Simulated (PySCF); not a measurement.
## Choosing a basis for TDDFT

4-methyl-1-pentene, C6H12.
Numbering: `[CH2:1]=[CH:2][CH2:3][CH:4]([CH3:5])[CH3:6]` (hydrogens: H7, H8 on C1; H9 on C2; H10, H11 on C3; H12 on C4; H13, H14, H15 on C5; H16, H17, H18 on C6)

Structure used (PBE0-D3(BJ)/def2-SVP), in Å, numbered top down from 1:
```
atom  x, y, z in Å
C1    -2.7575   -0.3153    0.1808
C2    -1.7095    0.4921    0.3505
C3    -0.5052    0.5578   -0.5328
C4     0.8198    0.2896    0.1966
C5     0.8555   -1.1095    0.7999
C6     2.0028    0.5204   -0.7346
H7    -2.8045   -1.0167   -0.6588
H8    -3.6071   -0.3054    0.8691
H9    -1.7056    1.1762    1.2102
H10   -0.6147   -0.1544   -1.3698
H11   -0.4532    1.5651   -0.9857
H12    0.8927    1.0201    1.0250
H13    1.7997   -1.2883    1.3365
H14    0.7701   -1.8751    0.0103
H15    0.0251   -1.2691    1.5038
H16    1.9988    1.5408   -1.1493
H17    2.9602    0.3729   -0.2113
H18    1.9762   -0.1840   -1.5828
```

TDDFT with PBE0 (PySCF), vertical singlets, core orbitals frozen in the response, spherical d and f functions. One conformer (not necessarily the lowest) at the PBE0-D3(BJ)/def2-SVP geometry, without solvent, vibrations or thermal averaging.

```tsv
basis	functions	diffuse	S1 (eV)	S2 (eV)	S3 (eV)	S4 (eV)	S5 (eV)	LUMO (eV)	α (au)
6-31G*	108	no	7.76	8.21	8.49	8.75	8.96	0.88	63.8
6-31+G*	132	yes	6.69	7.03	7.11	7.22	7.59	0.27	72.4
def2-SVP	144	no	7.62	8.00	8.09	8.29	8.34	0.57	67.0
aug-cc-pVDZ	246	yes	6.37	6.69	6.80	6.91	7.21	-0.02	78.1
def2-TZVP	258	no	7.28	7.52	7.85	7.91	8.12	0.34	74.7
```

Task: Compare the sets with the largest diffuse one.

Result: States are compared by their number. Against the largest diffuse basis here (aug-cc-pVDZ, itself not a converged limit), sets without diffuse functions differ by up to 1.39 eV in S1 and 1.75 eV in S5; the smaller diffuse sets differ by up to 0.32 and 0.38 eV. State by state, the largest deviation of a set without diffuse functions is S1 1.39, S2 1.52, S3 1.69, S4 1.84, S5 1.75 eV. The same number needn't mean the same state in each row. Against aug-cc-pVDZ the polarisability deviates by -18% in 6-31G*, -7% in 6-31+G*, -14% in def2-SVP, -4% in def2-TZVP. A single + in a Pople set puts diffuse functions on heavy atoms only.

Wall times with 18 atoms in the input: TDDFT PBE0/6-31+G*, 19 s; TDDFT PBE0/6-31G*, 28 s; TDDFT PBE0/def2-SVP, 35 s; TDDFT PBE0/aug-cc-pVDZ, 46 s; TDDFT PBE0/def2-TZVP, 62 s. They ran on one thread of Arm Neoverse V1 or Intel Xeon Platinum 8259CL. Each time covers all that its run computed. The hosts were shared, so the times are rough.
